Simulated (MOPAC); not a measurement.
# SiH4S2 (Si(SH)2H2): MNDOD(6 orbitals) (active occupied 5, ci CISD, root 1)

Aim: the energy difference between two shapes of SiH4S2 (Si(SH)2H2) at MNDOD(6 orbitals) (active occupied 5, ci CISD, root 1), from 2 runs. The job is set up through an ASE script.

Program for the calculation: MOPAC 23.2.5.

4 further runs of the same task are left out: 4 set aside as unsound or not needed.

## (1) The structure to begin with

SiH4S2 has 7 atoms, charge 0, and is taken as a singlet. As SMILES, `[H][Si]([H])(S)S`. The coordinates come from a GFN2-xTB relaxation. This is one conformer, not always the lowest.

Bond lengths: Si1–S2 2.149 Å, Si1–S4 2.149 Å, S2–H3 1.326 Å, S4–H5 1.326 Å, Si1–H6 1.449 Å, Si1–H7 1.449 Å. Angles: S2–Si1–S4 111.0°, Si1–S2–H3 97.0°, S2–Si1–H6 110.7°, S2–Si1–H7 104.1°, S4–Si1–H6 104.1°, S4–Si1–H7 110.7°, Si1–S4–H5 97.0°, H6–Si1–H7 116.4°.

## (2) A single-point energy at MNDOD(6 orbitals) (active occupied 5, ci CISD, root 1)

run.py

```python
from ase.calculators.mopac import MOPAC
from ase import Atoms

atoms = Atoms(
    ['Si', 'S', 'H', 'S', 'H', 'H', 'H'],
    positions=[
        [-0.583400, 0.014250, -0.409250],
        [-0.603500, 0.007430, 1.739450],
        [0.303320, 0.958540, 1.913240],
        [1.430050, -0.028830, -1.160560],
        [1.870060, -1.011260, -0.387070],
        [-1.124790, 1.256010, -0.923000],
        [-1.291740, -1.196140, -0.772830],
    ],
)
calc = MOPAC(label="job", method="MNDOD", task="1SCF GRADIENTS PL BONDS ITRY=100 MECI SYMMETRY CISD SHIFT=1 C.I.=(6,5) AUX(PRECISION=6) THREADS=1")
atoms.calc = calc
e = atoms.get_potential_energy()
print("E =", round(e, 6), "eV")
print("forces (eV/A):")
for sym, f in zip(atoms.get_chemical_symbols(), atoms.get_forces()):
    print(f"{sym:2s} {f[0]:10.5f} {f[1]:10.5f} {f[2]:10.5f}")
print("dipole (e A):", atoms.get_dipole_moment().round(4))
```

Run with:

```console
$ export ASE_MOPAC_COMMAND="mopac PREFIX.mop > /dev/null 2>&1"
$ python run.py
```

Output:

```text
E = -1.322393 eV
forces (eV/A):
Si    0.62770   -0.01572    0.42895
S    -0.24694   -0.23541   -1.46951
H     0.36873    0.48344    0.50472
S    -1.46623    0.27806    0.27738
H     0.58511   -0.50738    0.16449
H    -0.00553   -0.66127    0.12436
H     0.13715    0.65827   -0.03040
dipole (e A): [ 0.1455 -0.0031  0.1035]
```

The calculator wrote job.mop:

```
MNDOD 1SCF GRADIENTS PL BONDS ITRY=100 MECI SYMMETRY CISD SHIFT=1 C.I.=(6,5) AUX(PRECISION=6) THREADS=1 DISP RELSCF=0.0001 
Title: ASE calculation

 Si -0.5834 1 0.01425 1 -0.40925 1
 S  -0.6035 1 0.00743 1 1.73945 1
 H  0.30332 1 0.95854 1 1.91324 1
 S  1.43005 1 -0.02883 1 -1.16056 1
 H  1.87006 1 -1.01126 1 -0.38707 1
 H  -1.12479 1 1.25601 1 -0.923 1
 H  -1.29174 1 -1.19614 1 -0.77283 1
```

Wall time 0.32 s (1 thread of Arm Neoverse N1, shared host).

The roots found:

| excited state | energy (eV) | label |
| --- | --- | --- |
| 1 | 4.420 | triplet |
| 2 | 4.762 | singlet |
| 3 | 4.899 | triplet |
| 4 | 5.158 | singlet |
| 5 | 5.639 | triplet |
| 6 | 6.101 | singlet |
| 7 | 6.435 | triplet |
| 8 | 7.046 | singlet |
| 9 | 8.189 | triplet |
| 10 | 8.431 | singlet |
| 11 | 9.208 | singlet |
| 12 | 9.227 | triplet |
| 13 | 10.525 | singlet |
| 14 | 10.572 | triplet |
| 15 | 10.579 | singlet |
| 16 | 10.683 | triplet |
| 17 | 11.918 | triplet |
| 18 | 12.007 | singlet |
| 19 | 12.791 | singlet |
| 20 | 13.003 | singlet |

## (3) The distorted shape

mol.xyz

```xyz
7

Si    -0.558587    -0.004803    -0.416731
S     -0.621515     0.024217     1.798801
H      0.329824     0.960797     1.871057
S      1.462445     0.057279    -1.145542
H      1.896154    -0.881670    -0.382477
H     -1.149752     1.267248    -0.936042
H     -1.188678    -1.205546    -0.698848
```

run.py

```python
from ase.calculators.mopac import MOPAC
from ase.io import read

mol = read("mol.xyz")
calc = MOPAC(label="job", method="MNDOD", task="1SCF GRADIENTS SHIFT=1 CISD BONDS ITRY=100 C.I.=(6,5) PL SYMMETRY MECI AUX(PRECISION=9) THREADS=1", charge=0)
mol.calc = calc
e = mol.get_potential_energy()
print("energy / eV: %.6f" % e)
print("heat of formation (kcal/mol): %.4f" % (calc.get_final_heat_of_formation() / 0.0433641153))
```

Run with:

```console
$ export ASE_MOPAC_COMMAND="mopac PREFIX.mop > /dev/null 2>&1"
$ python run.py
```

Output:

```text
energy / eV: -1.020608
heat of formation (kcal/mol): -23.5358
```

The calculator wrote job.mop:

```
MNDOD 1SCF GRADIENTS SHIFT=1 CISD BONDS ITRY=100 C.I.=(6,5) PL SYMMETRY MECI AUX(PRECISION=9) THREADS=1 DISP RELSCF=0.0001 
Title: ASE calculation

 Si -0.558587 1 -0.004803 1 -0.416731 1
 S  -0.621515 1 0.024217 1 1.798801 1
 H  0.329824 1 0.960797 1 1.871057 1
 S  1.462445 1 0.057279 1 -1.145542 1
 H  1.896154 1 -0.88167 1 -0.382477 1
 H  -1.149752 1 1.267248 1 -0.936042 1
 H  -1.188678 1 -1.205546 1 -0.698848 1
```

Wall time 0.99 s (1 thread of Arm Neoverse N1, shared host).

The roots found:

| excited state | energy (eV) | label |
| --- | --- | --- |
| 1 | 4.178 | triplet |
| 2 | 4.493 | singlet |
| 3 | 4.709 | triplet |
| 4 | 4.997 | singlet |
| 5 | 5.481 | triplet |
| 6 | 5.958 | singlet |
| 7 | 6.199 | triplet |
| 8 | 6.795 | singlet |
| 9 | 7.781 | triplet |
| 10 | 8.150 | singlet |
| 11 | 8.730 | singlet |
| 12 | 8.746 | triplet |
| 13 | 10.088 | singlet |
| 14 | 10.125 | triplet |
| 15 | 10.205 | singlet |
| 16 | 10.276 | triplet |
| 17 | 11.491 | triplet |
| 18 | 11.640 | singlet |
| 19 | 12.222 | triplet |
| 20 | 12.301 | singlet |

## (4) Outcome

At MNDOD(6 orbitals) (active occupied 5, ci CISD, root 1):

| quantity | value |
| --- | --- |
| first shape: total energy | -19.16891 Eh |
| first shape: dipole moment | 0.86 D |
| first shape: HOMO energy | -9.94 eV |
| first shape: LUMO energy | 0.35 eV |
| first shape: HOMO–LUMO gap | 10.28 eV |
| first shape: heat of formation at this unrelaxed shape | -30.5 kcal/mol |
| first shape: largest force on an atom | 1.518 eV/Å |
| first shape: lowest excitation energy within this active space | 4.42 eV |
| distorted shape: total energy | -19.15782 Eh |
| distorted shape: dipole moment | 0.80 D |
| distorted shape: HOMO energy | -9.89 eV |
| distorted shape: LUMO energy | 0.16 eV |
| distorted shape: HOMO–LUMO gap | 10.06 eV |
| distorted shape: heat of formation at this unrelaxed shape | -23.5 kcal/mol |
| distorted shape: largest force on an atom | 2.463 eV/Å |
| distorted shape: lowest excitation energy within this active space | 4.18 eV |
| energy change with the atoms displaced | 0.302 eV |

In words: With the atoms displaced the energy rises by 0.30 eV (7.0 kcal/mol). The first shape isn't relaxed at this level, so the change isn't measured from a minimum. The largest force (first shape) is 1.52 eV/Å: the shape isn't a stationary point for this species at this level.
